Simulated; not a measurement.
Rock-salt EuN, treated with r²SCAN (plane waves, PAW).

Numerical settings: plane-wave cutoff 560 eV, 12×12×12 k mesh, Fermi–Dirac smearing 0.01 eV, spin-polarised with parallel moments, scalar-relativistic PAW data made under PBE.

Cell (measured lattice):

```
EuN
1.0
    0.00000     2.50850     2.50850
    2.50850     0.00000     2.50850
    2.50850     2.50850     0.00000
Eu N
1 1
Cartesian
  0.00000   0.00000   0.00000
  2.50850   2.50850   2.50850
```
Starting moments (μB, in the order of the record's atoms Eu N): 7.0 0.0.

**Question.** Predict the magnetic moment (largest site, within a sphere).

**Answer.** 
* **magnetic moment (largest site, within a sphere)**: 6.23 μB

Note: the magnetic order was assumed, not searched for or taken from measurement; the 4f shell is treated without U or exact exchange, so its levels and filling can be wrong; cell and atoms aren't relaxed at this level (pressure 1.8 GPa).

Moments are spin moments.

Spin–orbit coupling is not included. It matters here: a free Eu³⁺ ion (4f⁶) has a J = 0 ground state, in which orbital and spin moments cancel, so the spin moment above is not the moment that a magnetic measurement would show.

Static lattice: no zero-point or thermal effects.

The result took around 6 core-minutes (rough).
